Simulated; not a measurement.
# BN (SMILES B#N): levels of theory compared

Wanted: a comparison of 6 runs (U-r2SCAN/6-31G, UBLYP/3-21G, UBLYP/6-31G, UCAM-B3LYP/3-21G, USVWN5/6-31G, UMP2/3-21G) of BN. 

The results are computed with an electronic-structure code.

66 further runs of the same task are left out: 66 set aside as unsound or not needed.

## Step 1: The structure to begin with

The species is BN (2 atoms), meant as a triplet with charge 0. As SMILES, `B#N`. The N2–B1 distance was set to 1.585 Å, away from the relaxed value.

Bond lengths: B1–N2 1.585 Å.

## Step 2: A single-point energy at U-r2SCAN/6-31G (run 1)

Input file in.yaml:

```yaml
crystal:
  periodic: [false, false, false]
  atoms:
    - {symbol: B, position_ang: [0.000000, 0.000000, -0.317070]}
    - {symbol: "N", position_ang: [0.000000, 0.000000, 1.268430]}
basis:
  gaussian: {orbitals: 6-31G}
hamiltonian: {xc: r2scan}
accuracy: high
magnetization: {spin_polarized: true, initial_magnetization: 2}
```

Command:

```bash
$ dft run in.yaml --threads 1 --pin off --max-ram 2610MiB --events-out events.jsonl --progress --plain --runs-dir runs
```

The log of the run:

```text
Warning: RAYON_NUM_THREADS=1 ignored (pool sized by the plan → 1); use --threads N
Functional definition: r2SCAN
  name "r2SCAN"
  parameter k0 = 0.174
  parameter k1 = 0.065
  parameter a1 = 4.9479
  exchange = r2scan_x(k0 = k0, k1 = k1, a1 = a1)
  correlation = r2scan_c
418 factors; integrals over basis functions are off by at most 3.5e-9 eV
mean field evaluation 1: about -2153.2758 eV, gradient 2.9e1 eV
mean field evaluation 2: about -2084.3308 eV, gradient 9.1e1 eV
mean field evaluation 4: about -2158.1875 eV, gradient 1.2e0 eV
mean field evaluation 8: about -2158.1966 eV, gradient 4.0e-2 eV
mean field evaluation 16: about -2158.1967 eV, gradient 2.3e-5 eV
mean field evaluation 32: about -2158.1993 eV, gradient 3.3e-2 eV
mean field -2158.19674799 eV, -79.3122676102 hartree, gradient 3.8e-8 eV, S^2 2.007897; 6 other end points of the search recorded, 0 dependent functions left out
reference -2158.19674879 eV, -79.3122676399 hartree; 7, 5 occupied and 11, 13 virtual orbitals, 418 factors
Total energy: -2158.19674879 eV, -79.3122676399 hartree
```

It took 1.2 s on 1 thread of AMD EPYC 9R45 (Zen 5), shared host; peak memory 0.16 GiB.

## Step 3: The energy at UBLYP/3-21G (run 2)

Input file job.yaml:

```yaml
crystal:
  periodic: [false, false, false]
  atoms:
    - symbol: B
      position_ang: [0.000000, 0.000000, -0.317070]
    - symbol: N
      position_ang: [0.000000, 0.000000, 1.268430]
basis:
  gaussian:
    orbitals: 3-21G.json
magnetization:
  spin_polarized: true
  initial_magnetization: 2
hamiltonian:
  xc: {name: BLYP}
accuracy: high
```

The basis set 3-21G is read from a file made from the Basis Set Exchange's data (not shown).

Command:

```bash
$ dft run job.yaml --threads 1 --pin off --max-ram 2610MiB --events-out events.jsonl --progress --plain --runs-dir runs
```

The log of the run:

```text
Warning: RAYON_NUM_THREADS=1 ignored (pool sized by the plan → 1); use --threads N
Functional definition: BLYP
  name "BLYP"
  parameter beta = 0.0042
  parameter a = 0.04918
  parameter b = 0.132
  parameter c = 0.2533
  parameter d = 0.349
  exchange = b88_x(beta = beta)
  correlation = lyp_c(a = a, b = b, c = c, d = d)
393 factors; integrals over basis functions are off by at most 3.5e-9 eV
mean field evaluation 1: about -2144.0656 eV, gradient 2.7e1 eV
mean field evaluation 2: about -2077.7878 eV, gradient 9.0e1 eV
mean field evaluation 4: about -2147.7202 eV, gradient 1.6e0 eV
mean field evaluation 8: about -2147.7350 eV, gradient 1.3e-1 eV
mean field evaluation 16: about -2147.7353 eV, gradient 4.9e-5 eV
mean field evaluation 32: about -2147.7343 eV, gradient 2.2e-1 eV
mean field -2147.73526069 eV, -78.9278150430 hartree, gradient 1.3e-8 eV, S^2 2.004840; 6 other end points of the search recorded, 0 dependent functions left out
reference -2147.73529113 eV, -78.9278161619 hartree; 7, 5 occupied and 11, 13 virtual orbitals, 393 factors
Total energy: -2147.73529113 eV, -78.9278161619 hartree
```

Wall time 0.5 s (1 thread of AMD EPYC 9R45 (Zen 5), shared host).

Runs 3 to 5 aren't shown in full; the table further down has their settings and results.

## Step 4: A single-point energy at UMP2/3-21G (run 6)

Input file run.yaml:

```yaml
crystal:
  periodic: [false, false, false]
  atoms:
    - {symbol: B, position_ang: [0.000000, 0.000000, -0.317070]}
    - {symbol: N, position_ang: [0.000000, 0.000000, 1.268430]}
basis:
  gaussian:
    orbitals: 3-21G.json
magnetization:
  spin_polarized: true
  initial_magnetization: 2
correlation:
  method: mp2
  frozen_orbitals: {B: 1, "N": 1}
accuracy: high
```

The basis set 3-21G is read from a file made from the Basis Set Exchange's data (not shown).

Command:

```bash
$ dft run run.yaml --threads 1 --pin off --max-ram 2610MiB --events-out events.jsonl --progress --plain --runs-dir runs
```

The log of the run:

```text
Warning: RAYON_NUM_THREADS=1 ignored (pool sized by the plan → 1); use --threads N
Functional definition: HF
  name "HF"
  exchange = exact_x
  correlation = 0
393 factors; integrals over basis functions are off by at most 3.5e-9 eV
mean field evaluation 1: about -2134.7833 eV, gradient 1.3e1 eV
mean field evaluation 2: about -2134.7848 eV, gradient 1.3e1 eV
mean field evaluation 4: about -2136.1087 eV, gradient 1.9e0 eV
mean field evaluation 8: about -2136.2750 eV, gradient 5.1e-1 eV
mean field evaluation 16: about -2136.3426 eV, gradient 4.3e-4 eV
mean field evaluation 32: about -2136.3426 eV, gradient 1.5e-5 eV
mean field evaluation 64: about -2136.3424 eV, gradient 7.0e-2 eV
mean field evaluation 96: about -2132.7954 eV, gradient 7.8e0 eV
mean field evaluation 128: about -2137.0538 eV, gradient 1.8e-1 eV
mean field evaluation 160: about -2136.9144 eV, gradient 2.9e-1 eV
mean field evaluation 192: about -2136.2059 eV, gradient 6.3e-1 eV
mean field -2137.05509884 eV, -78.5353263344 hartree, gradient 2.7e-8 eV, S^2 2.339059; 16 other end points of the search recorded, 0 dependent functions left out
2 core orbitals not correlated: weight in the atoms' cores, before any rotation towards them, 1.000 or more for the frozen orbitals, at most 0.000 for the correlated occupied ones
reference -2137.05509884 eV, -78.5353263344 hartree; 5, 3 occupied and 11, 13 virtual orbitals, 393 factors
second order -2.21942229 eV of doubles, -0.00000000 eV of singles
Total energy: -2139.27452112 eV, -78.6168885990 hartree
```

Wall time 0.16 s (1 thread of AMD EPYC 9R45 (Zen 5), shared host).

## Step 5: Overview of the runs

```
run             level  frozen core orbitals  energy (Eh)   ⟨S²⟩  wall time
  1    U-r2SCAN/6-31G                     –   -79.312268  2.008      1.2 s
  2       UBLYP/3-21G                     –   -78.927816  2.005      0.5 s
  3       UBLYP/6-31G                     –   -79.349549  2.005     0.54 s
  4  UCAM-B3LYP/3-21G                     –   -78.884486  2.017     0.54 s
  5      USVWN5/6-31G                     –   -78.617155  2.003     0.32 s
  6        UMP2/3-21G                     2   -78.616889  2.339     0.16 s
```

## Step 6: Results

```
                                          quantity         value
                               run 6: total energy  -78.61689 Eh
run 6: correlation energy (2 core orbitals frozen)     -81.6 mEh
          run 6: ⟨S²⟩ of the reference determinant         2.339
```

**Reading.** Totals of different functionals can't be ranked against each other. Spin contamination of the reference: run 6 ⟨S²⟩ = 2.34. All runs together took 3.3 s, the longest 1.2 s.
